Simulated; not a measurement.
Reaction: C2H3F (SMILES C=CF) → C2H3 (SMILES [CH]=C, doublet) + F (doublet) (the C-F bond breaks)
Each species at its own B3LYP-D3(BJ)/def2-TZVP minimum.

Wanted: bond dissociation energy (0 K, harmonic B3LYP-D3(BJ) zero-point energies), in kJ/mol. Radicals and triplets start from unrestricted determinants; spin-orbit coupling is neglected. CBS(X,Y): correlation extrapolated as X^-3, Hartree-Fock from the larger set (Q,5: extrapolated as (X+1)exp(-9√X)). A bracket is a step between two methods taken in the basis named. Functionals run without relativity, which enters their misses. Double hybrids freeze cores in their MP2 part. 'core' is core correlation in cc-pwCVTZ, 'X2C' scalar relativity in cc-pVTZ-DK, both at CCSD(T). The UHF reference of C2H3 ([CH]=C, doublet) is spin-contaminated (<S^2> up to 0.19 over the pure value in the sets run).

CCSD(T)/CBS(cc-pVQZ,cc-pV5Z) + [CCSDT(Q) - CCSD(T)]/cc-pVDZ + core + X2C gives 516.2 kJ/mol.

How far off this value is PBE/def2-TZVPD, in which direction, and which of these levels come nearer: B3LYP/def2-TZVPD, wB97M-V/def2-TZVPD, B2PLYP/def2-TZVPD, CCSD(T)/CBS(cc-pVQZ,cc-pV5Z) + core + X2C?

PBE gives 531.8 kJ/mol, 15.6 kJ/mol above it. Differences of the others: B3LYP/def2-TZVPD -14.8; wB97M-V/def2-TZVPD 1.7; B2PLYP/def2-TZVPD -9.3; CCSD(T)/CBS(cc-pVQZ,cc-pV5Z) + core + X2C 0.5 kJ/mol. Nearer than PBE: B3LYP/def2-TZVPD, wB97M-V/def2-TZVPD, B2PLYP/def2-TZVPD, CCSD(T)/CBS(cc-pVQZ,cc-pV5Z) + core + X2C.
